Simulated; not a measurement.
Anti-La2O3-type Mg₃Sb₂ was calculated with PBE0 (plane waves, PAW).

Run with plane-wave cutoff 520 eV, 6×6×4 k mesh (along the axes of the cell as run), scalar-relativistic PAW data made under PBE.

Cell (relaxed at this level):

```
CELL_PARAMETERS angstrom
      4.56562     0.00000     0.00000
     -2.28281     3.95394     0.00000
      0.00000     0.00000     7.21430
ATOMIC_POSITIONS crystal
  Mg 0.00000 0.00000 0.00000
  Mg 0.33333 0.66667 0.63387
  Mg 0.66667 0.33333 0.36613
  Sb 0.33333 0.66667 0.22743
  Sb 0.66667 0.33333 0.77257
```

Task: Estimate the elastic constant C13, elastic constant C66, Young modulus, elastic constant C33, elastic constant C11, elastic constant C12 and elastic constant C44 that the calculation returns.

Result: 
* **elastic constant C13**: 22.6 GPa
* **elastic constant C66**: 20.1 GPa
* **Young modulus**: 48.2 GPa
* **elastic constant C33**: 85.3 GPa
* **elastic constant C11**: 80.7 GPa
* **elastic constant C12**: 40.5 GPa
* **elastic constant C44**: 15.1 GPa

Elastic constants are with the ions relaxed.

Spin–orbit coupling is not included.
